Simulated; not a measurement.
A nudged elastic band was laid between two geometries of CH₅NOS₂ (10 atoms, charge 0, multiplicity 1).

Level of theory: RKS PBE-D4/STO-3G.

* movable images: 5
* climbing image: yes
* spring: 5.0 eV/Å²
* optimiser: quadratic models (default)
* start path: IDPP
* force threshold: 0.05 eV/Å
* iteration limit: 60
* end points: relaxed

First end point:

```xyz
10
Properties=species:S:1:pos:R:3
N -0.434 0.927 0.597
C 0.170 -0.313 -0.101
O -0.637 -0.496 -1.309
S 0.103 -1.708 1.145
S 1.939 -0.220 -0.662
H 0.129 1.036 1.501
H -0.083 1.762 0.022
H -1.553 -0.156 -0.951
H -1.158 -1.359 1.557
H 1.606 0.477 -1.796
```

Last end point:

```xyz
10
Properties=species:S:1:pos:R:3
N -0.077 0.857 1.058
C 0.131 -0.084 -0.152
O -0.601 0.291 -1.377
S -0.446 -1.776 0.406
S 1.922 0.110 -0.571
H -1.146 0.897 1.162
H 0.128 1.829 0.650
H -1.566 -0.020 -1.139
H -0.061 -1.550 1.702
H 1.797 -0.606 -1.735
```

Task: Which bonds break or form, and what moves?

Result: No bond is made or broken. The height of N1 over the plane of its neighbours goes from 0.50 to -0.52 Å.

Task: What energy profile does the band end with?

Result: It converged. The highest image is number 3 of 0 to 6, 45.8 kJ/mol above the first end and 37.6 kJ/mol above the last; the last end lies 8.1 kJ/mol above the first. A vibrational analysis at the climbing image gives one clearly imaginary mode, 624i cm⁻¹: a first-order saddle point. Limits of this set-up: minimal basis.

```
image  path coordinate (Å)  energy (kJ/mol)  height of N1 over the plane of its neighbours (Å)
    0                 0.00              0.0                                               0.50
    1                 0.67              2.6                                               0.50
    2                 1.34              5.6                                               0.48
    3                 2.01             45.8                                              -0.06
    4                 2.85             17.3                                              -0.51
    5                 3.69             14.1                                              -0.53
    6                 4.52              8.1                                              -0.52
```

Task: What is the geometry of the highest image?

Result: 
```xyz
10
Properties=species:S:1:pos:R:3
N -0.068 1.058 0.765
C 0.254 -0.064 -0.105
O -0.670 -0.168 -1.265
S 0.242 -1.620 0.969
S 1.935 0.147 -0.892
H -0.393 0.895 1.737
H -0.141 2.022 0.382
H -1.584 -0.003 -0.796
H -1.124 -1.596 1.118
H 1.632 -0.722 -1.909
```

Task: What are the harmonic wavenumbers there?

Result: 624i, 143, 152, 216, 229, 315, 339, 377, 382, 463, 609, 768, 906, 972, 1067, 1175, 1221, 1459, 1655, 2844, 2879, 3529, 3629, 3852 cm⁻¹.

Time of the run: 2.5 min on 1 thread of Arm Neoverse V1 (shared host), peak memory 0.1 GiB.
